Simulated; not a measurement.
Start from `ClC1C=C1` and change one atom or group to get `CC1(Cl)C=C1`.

PBE0-D4/def2-TZVP geometries, multiplicity 1.

| property | `ClC1C=C1` |
| --- | --- |
| HOMO energy (ωB97M-V/def2-TZVPP) / eV | -10.07 |
| zero-point energy (PBE0-D4/def2-TZVP) / kJ/mol | 125.0 |
| size of the dipole moment (B3LYP/def2-TZVPP) / D | 2.63 |
| LUMO energy (ωB97M-V/def2-TZVPP) / eV | 1.66 |
| HOMO–LUMO gap (PBE/def2-TZVPP) / eV | 4.88 |
| HOMO energy (B3LYP/def2-TZVPP) / eV | -7.58 |

Q: What does the change do to each property? (An estimate is asked.)

A: Computed: 
```json
{"property": "HOMO energy (ωB97M-V/def2-TZVPP) / eV", "`CC1(Cl)C=C1`": "-9.97", "shift": "0.10"}
{"property": "zero-point energy (PBE0-D4/def2-TZVP) / kJ/mol", "`CC1(Cl)C=C1`": "197.7", "shift": "72.7"}
{"property": "size of the dipole moment (B3LYP/def2-TZVPP) / D", "`CC1(Cl)C=C1`": "2.61", "shift": "-0.02"}
{"property": "LUMO energy (ωB97M-V/def2-TZVPP) / eV", "`CC1(Cl)C=C1`": "1.72", "shift": "0.06"}
{"property": "HOMO–LUMO gap (PBE/def2-TZVPP) / eV", "`CC1(Cl)C=C1`": "4.88", "shift": "0.00"}
{"property": "HOMO energy (B3LYP/def2-TZVPP) / eV", "`CC1(Cl)C=C1`": "-7.49", "shift": "0.09"}
```

The zero-point energy changes by 72.7 kJ/mol with +9 modes. Dipoles are sizes alone; their direction can turn.

B3LYP here is the variant with VWN-RPA as its local correlation; programs differ in this.

Positive LUMOs are unbound, so they and the gaps depend on the basis.

Wall times of runs on species here (7 to 10 atoms): PBE0-D4/def2-TZVPP single point (2 runs), 2.4 to 3 s each; B97M-V/def2-TZVPP single point (2 runs), 6 to 7.5 s each; PBE0-D4/def2-TZVP relaxation (2 runs), 18 to 21 s each; PBE0-D4/def2-TZVP vibrational analysis (2 runs), 76 s to 2.4 min each. They ran on 2 to 4 threads of Arm Neoverse V1 or virtual AMD Turin. The hosts were shared, so the times are rough. The program was a development build.
